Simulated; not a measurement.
An input meant for Si(CCH)H3 (C2H4Si) (charge 0, singlet).

```yaml
crystal:
  periodic: [false, false, false]
  atoms:
    - {symbol: Si, position_ang: [-0.000645, 0.002799, -1.067845]}
    - {symbol: C, position_ang: [-0.005613, 0.000154, 0.755338]}
    - {symbol: C, position_ang: [-0.000082, -0.004755, 1.961101]}
    - {symbol: H, position_ang: [0.003118, -0.008341, 3.027179]}
    - {symbol: H, position_ang: [1.400860, 0.007863, -1.553484]}
    - {symbol: H, position_ang: [-0.702660, 1.213277, -1.559796]}
    - {symbol: H, position_ang: [-0.694968, -1.211007, -1.562503]}
basis:
  gaussian: {orbitals: def2-SVPD, fitting: {mean_field: def2-universal-jkfit}}
total_charge: 1
magnetization: {spin_polarized: true, initial_magnetization: 2}
hamiltonian: {xc: {name: BLYP}, dispersion: d4}
scf: {omitted_lower_state_checks: [starts]}
output: {forces: true}
```

```sh
$ dft run in.yaml --threads 4 --pin off --events-out ev --progress --plain --max-ram 3916MiB
```

Shortened log:

```
Error: a molecule whose nuclei and cores have a total charge of 30 cannot have a net charge of 1 together with 2 unpaired electrons
```

In this input the number of unpaired electrons doesn't fit the electron count. The program refused the input.

Timing: the run behind this (7 atoms in its input) lasted 0.05 s of wall time on 4 threads of Intel Xeon 6975P-C. The host was shared with other jobs. The program was a development build.
